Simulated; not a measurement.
## How the bulk modulus B0 of 1T (CdI2-type) ZrS2 moves with the method

No measured value is used here.

```json
[
 {"level (code)": "LDA", "value (GPa)": "___", "cell (Å³/atom)": "21.09"},
 {"level (code)": "PBE", "value (GPa)": "2.1", "cell (Å³/atom)": "26.54"},
 {"level (code)": "PBEsol", "value (GPa)": "17.1", "cell (Å³/atom)": "22.36"},
 {"level (code)": "r²SCAN", "value (GPa)": "15.2", "cell (Å³/atom)": "23.99"}
]
```

Fill in the missing entries.


- LDA, value (GPa): 33.8

LDA, PBE, PBEsol, r²SCAN: the cell comes from a level without a dispersion term, which matters for the spacing of layers, chains or molecules. Each level is taken at its own relaxed cell. Cutoffs differ between the levels. The program's density-functional and Hartree–Fock values are scalar-relativistic unless marked +SOC, with PAW data made under PBE.
